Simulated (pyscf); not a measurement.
Elementary routes open to `[Cl][CH2][Cl]` + `[CH3]` [doublet] in the gas phase (doublet surface):
A. `[Cl]` [doublet] + `[CH3][CH2][Cl]` (C–Cl broken; C–C formed)
B. `[Cl][CH][Cl]` [doublet] + `[CH4]` (C–H broken; C–H formed)

PySCF, gas phase, ωB97X-D3(BJ)/def2-SVP geometries.

Q: Rank the routes by free-energy barrier at 600 K, lowest first, for ωB97M-D3(BJ)/def2-TZVP energies (ideal gas, 1 atm, RRHO with modes under 100 cm⁻¹ raised to 100, one conformer, R ln 2 for chiral ones without a mode under 150 cm⁻¹).

A: B (111.4 kJ/mol), A (212.0 kJ/mol)

Route B is the fastest of these, ahead of the next by 100.6 kJ/mol. The most stable products are those of B (ΔG = -40.8 kJ/mol), so kinetics and thermodynamics agree. At 1200 K B is still the fastest. A: On the product side the descent ends in what is likely a three-electron adduct, which functionals tend to overbind, 27.8 kJ/mol under the separated species and 214.3 kJ/mol under the saddle at ωB97X-D3(BJ)/def2-TZVP. Only these routes are compared; each barrier is that of the saddle found, and lower ones may exist. Left out: orbital degeneracy and the spin-orbit lowering of Cl.
